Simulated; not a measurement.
Input (CCSD(T,core; 1s of Na to Cl frozen)/cc-pwCVTZ):

Input:
```yaml
crystal:
  periodic: [false, false, false]
  atoms:
    - {symbol: Al, position_ang: [-0.08848961, 0.15669812, 0.36540634]}
    - {symbol: F, position_ang: [-1.32578174, -0.90602136, -0.15113852]}
    - {symbol: F, position_ang: [0.07325047, 1.39829894, -0.80050560]}
    - {symbol: F, position_ang: [1.38034959, -0.71861932, 0.42383495]}
basis:
  gaussian:
    orbitals: cc-pwCVTZ.json
total_charge: -1
magnetization: {spin_polarized: true, initial_magnetization: 1}
correlation: {method: ccsd_t, frozen_orbitals: {Al: 1, F: 0}}
```

From its output:

```
integrals: 1.10 GiB planned
1136 factors; integrals over basis functions are off by at most 7.6e-4 eV
mean field: 0.70 GiB planned
mean field evaluation 1: about -14709.6626 eV, gradient 1.4e1 eV
mean field evaluation 2: about -14709.6700 eV, gradient 1.4e1 eV
mean field evaluation 4: about -14710.9833 eV, gradient 2.3e0 eV
mean field evaluation 8: about -14711.0459 eV, gradient 1.2e-1 eV
mean field evaluation 16: about -14711.0286 eV, gradient 7.5e-1 eV
mean field -14711.04613367 eV, -540.6209739072 hartree, gradient 7.7e-6 eV, S^2 0.750812; 0 other end points of the search recorded, 0 dependent functions left out
1 core orbitals not correlated
reference -14711.04613367 eV, -540.6209739072 hartree; 20, 19 occupied and 167, 168 virtual orbitals, 1136 factors
Unfinished report: …
Error: with its amplitudes the run needs 2.93 GiB of memory by its plan, which may be too low or too high, and 2.50 GiB are given
```

The run stopped at its memory limit, which is no failure of the method or the input. The Hartree–Fock reference converged, but the coupled-cluster step was planned at 2.93 GiB with only 2.50 GiB given, so it never started and there is no CCSD(T) energy.
